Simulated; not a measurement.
Input (SVWN5/def2-TZVP):

Input:
```yaml
crystal:
  periodic: [false, false, false]
  atoms:
    - {symbol: Al, position_ang: [-0.00000000, -0.00000000, -0.11870982]}
    - {symbol: H, position_ang: [0.00000000, 0.00000000, 1.54322771]}
basis:
  gaussian:
    orbitals: def2-TZVP
hamiltonian:
  xc: {name: SVWN5}
relax: {f_tol: 0.003, max_steps: 100}
```

Output:

```
Functional definition: SVWN5
integrals: 0.00 GiB planned
303 factors; their error is unknown
mean field: 0.07 GiB planned
mean field evaluation 1: about -6582.1118 eV, gradient 1.2e1 eV
mean field evaluation 2: about -6582.2622 eV, gradient 9.7e0 eV
mean field evaluation 4: about -6582.7962 eV, gradient 2.0e-1 eV
mean field evaluation 8: about -6582.7926 eV, gradient 5.5e-4 eV
mean field -6582.79259705 eV, -241.9131659647 hartree, gradient 5.9e-5 eV, S^2 0.000000; 0 other end points of the search recorded, 0 dependent functions left out
the calculation of the forces begins
reference -6582.79262337 eV, -241.9131669316 hartree; 7, 7 occupied and 36, 36 virtual orbitals, 303 factors
relax step   1: F+E_penalty+E_count = -6582.79259705 eV  Δ(F+E_penalty+E_count) = +0.000e0 eV  max|allowed force component| = 1.686e-1 eV/Å  Δτ_max = 0.0000 Å  (20 SCF iters, accepted)
these checks for a lower state are left out or cut short: starts, cluster_reference, orbital_swaps, neighbouring_geometries, increment
integrals: 0.00 GiB planned
303 factors; their error is unknown
mean field: 0.07 GiB planned
mean field evaluation 16: about -6582.7941 eV, gradient 1.3e-5 eV
mean field -6582.79406364 eV, -241.9132198608 hartree, gradient 1.3e-5 eV, S^2 0.000000; 0 other end points of the search recorded, 0 dependent functions left out
the calculation of the forces begins
reference -6582.79408999 eV, -241.9132208291 hartree; 7, 7 occupied and 36, 36 virtual orbitals, 303 factors
relax step   2: F+E_penalty+E_count = -6582.79406364 eV  Δ(F+E_penalty+E_count) = -1.467e-3 eV  max|allowed force component| = 2.730e-2 eV/Å  Δτ_max = 0.0075 Å  (22 SCF iters, accepted)
these checks for a lower state are left out or cut short: starts, cluster_reference, orbital_swaps, neighbouring_geometries, increment
integrals: 0.00 GiB planned
303 factors; their error is unknown
mean field: 0.07 GiB planned
mean field -6582.79410479 eV, -241.9132213728 hartree, gradient 5.6e-5 eV, S^2 0.000000; 0 other end points of the search recorded, 0 dependent functions left out
the calculation of the forces begins
reference -6582.79413114 eV, -241.9132223414 hartree; 7, 7 occupied and 36, 36 virtual orbitals, 303 factors
relax step   3: F+E_penalty+E_count = -6582.79410479 eV  Δ(F+E_penalty+E_count) = -4.114e-5 eV  max|allowed force component| = 1.109e-6 eV/Å  Δτ_max = 0.0015 Å  (17 SCF iters, accepted)
integrals: 0.00 GiB planned
303 factors; their error is unknown
mean field: 0.07 GiB planned
mean field evaluation 32: about -6582.7941 eV, gradient 3.5e-3 eV
mean field -6582.79410479 eV, -241.9132213728 hartree, gradient 5.6e-5 eV, S^2 0.000000; 1 other end points of the search recorded, 0 dependent functions left out
the calculation of the forces begins
reference -6582.79413114 eV, -241.9132223414 hartree; 7, 7 occupied and 36, 36 virtual orbitals, 303 factors
Total energy: -6582.79413114 eV, -241.9132223414 hartree
Atom 0 at     0.000000    -0.000000    -0.127760 Å, force    -0.000000    -0.000000     0.000001 eV/Å
Atom 1 at    -0.000000     0.000000     1.552278 Å, force     0.000000    -0.000000    -0.000001 eV/Å
Dipole moment:     0.000000    -0.000000    -0.039051 e Å
```
